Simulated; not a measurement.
## Structure relaxation of Ta3Ga2

These are results of an electronic-structure code, DFT PBE, scalar-relativistic, plane waves, PAW, not measurements.

The start puts Ta3Ga2 on the A-type sesquioxide structure type (P-3m1, No. 164), with Ga in place of La, Ta in place of O, at a guessed volume.

The final relaxation ran on this input, with the default PAW datasets:

```yaml
crystal:
  lattice:
    - [4.3773274847, 0.0, 0.0]
    - [-2.1886637424, 3.7908768025, 0.0]
    - [0.0, 0.0, 5.5190524834]
  atoms:
    - { symbol: Ta, position: [0.0, 0.0, 0.0] }
    - { symbol: Ta, position: [0.3333333333, 0.6666666667, 0.6618169014] }
    - { symbol: Ta, position: [0.6666666667, 0.3333333333, 0.3381830986] }
    - { symbol: Ga, position: [0.3333333333, 0.6666666667, 0.1815229225] }
    - { symbol: Ga, position: [0.6666666667, 0.3333333333, 0.8184770775] }
basis:
  ecutwfc: 420
kpoints:
  mp_grid: { grid: [9, 9, 6] }
hamiltonian:
  xc: pbe
scf:
  occupations: { method: gaussian, width: 0.1 }
output:
  forces: true
  stress: true
  eigenvalues: true
relax:
  adjacent_minimum: "off"
  f_tol: 0.01
  max_steps: 80
  cell: { stress_tol: 0.05 }
```

It can be run as:

```bash
dft run input.yaml --threads 1 --pin off --backend cpu --events-out ev --progress --plain --runs-dir out  # memory cap (--max-ram) not shown
```

The program printed at the end:

```
SCF converged after 8 iterations
Free energy (F): -37361.310094 eV
Harris-Foulkes:  -37361.310094 eV  (|F-HF|=0.00e0)
Internal energy: -37361.293049 eV  (E = F + TS)
E sigma→0 (E₀):  -37361.301572 eV
Entropy (-TS):   -0.017045 eV (-3.409 meV/atom)
Fermi energy:    15.190944 eV
--- Per-component energies (eV) ---
  E_band       = -398.979490
  E_kinetic    = 1329.201032
  E_local      = -5613.199357  (includes V_loc(G=0)·N_el)
  E_nonlocal   = 885.800211
  E_hartree    = 2438.263446
  E_xc         = -794.776417
  E_vxc        = -729.691004  (∫ρ·V_xc dr)
  E_paw        = -29159.418659  (= ΣΔE_a)
  E_vpaw       = -1147.617401  (= ΣTr[D̂ρ^β])
  E_aug_tail   = 0.000141  (compensation charges beyond the density's cutoff)
  E_ewald      = -6447.163447
  E_smearing   = -0.017045  (= −TS)
  E_closure    =  0.000000  (closes the sum)
  Σ components = -37361.310094   (vs F -37361.310094, Δ=0.00e0)
--- Forces (eV/Å), atoms counted from 1 ---
  atom   1  Ta     0.00000000     0.00000000     0.00000000
  atom   2  Ta     0.00000000     0.00000000    -0.00169721
  atom   3  Ta     0.00000000     0.00000000     0.00169721
  atom   4  Ga     0.00000000     0.00000000     0.00514566
  atom   5  Ga     0.00000000     0.00000000    -0.00514566
  max |Σ_I F_I| component: 9.25e-18 eV/Å
--- Stress (GPa, compression-positive) ---
        0.021111       0.000000       0.000000
        0.000000       0.021111       0.000000
        0.000000       0.000000      -0.048491
  P = ⅓ Tr σ = -0.0021 GPa (-0.021 kbar)
--- Relaxed structure (3 steps of the walk, 2 accepted, 1 SCFs on fresh bases) ---
  F+E_penalty+E_count = -37361.31009391 eV   max|allowed force component| = 5.146e-3 eV/Å   (the final SCF, on the basis selected at the relaxed cell)
  cell:  # Å, volume = 91.7827 Å³
    - [4.381898, 0.000000, 0.000000]
    - [-2.190949, 3.794835, 0.000000]
    - [0.000000, 0.000000, 5.519576]
  atoms:
    - { symbol: Ta, position: [0.000000, 0.000000, 0.000000] }
    - { symbol: Ta, position: [0.333333, 0.666667, 0.662216] }
    - { symbol: Ta, position: [0.666667, 0.333333, 0.337784] }
    - { symbol: Ga, position: [0.333333, 0.666667, 0.181978] }
    - { symbol: Ga, position: [0.666667, 0.333333, 0.818022] }
```

Absolute energies hang on the potentials; compare differences alone.

The result has space group P-3m1 (No. 164). Around Ta on Wyckoff site a (1 atom of the primitive cell) lie 6 Ga at 2.72 Å and 6 Ta at 3.14 Å; around Ta on Wyckoff site d (2 atoms of the primitive cell) lie 4 Ga at 2.65–2.67 Å, 1 Ga at 2.87 Å and 6 Ta at 3.10–3.14 Å; Ga is coordinated by 8 Ta at 2.65–2.87 Å and 3 Ga at 3.23 Å.

Against the elements it lies at 0.30 eV/atom. The zero of energy is the elements' standard structures at the same level; no fitted shifts are applied.

For metals, differences of a few meV/atom aren't resolved. Spin–orbit coupling is left out.

A structure relaxed within its symmetry needn't be a true minimum.

Time and hardware: 5 timed runs behind this needed 3.5 to 47 s of wall time each (median 28 s), on one thread (processor not recorded). For example: PBE single point, 3.5 s; PBE cell relaxation (2 runs), 36 to 47 s each. The times give a sense of scale, and aren't a controlled comparison. The program was a development build.
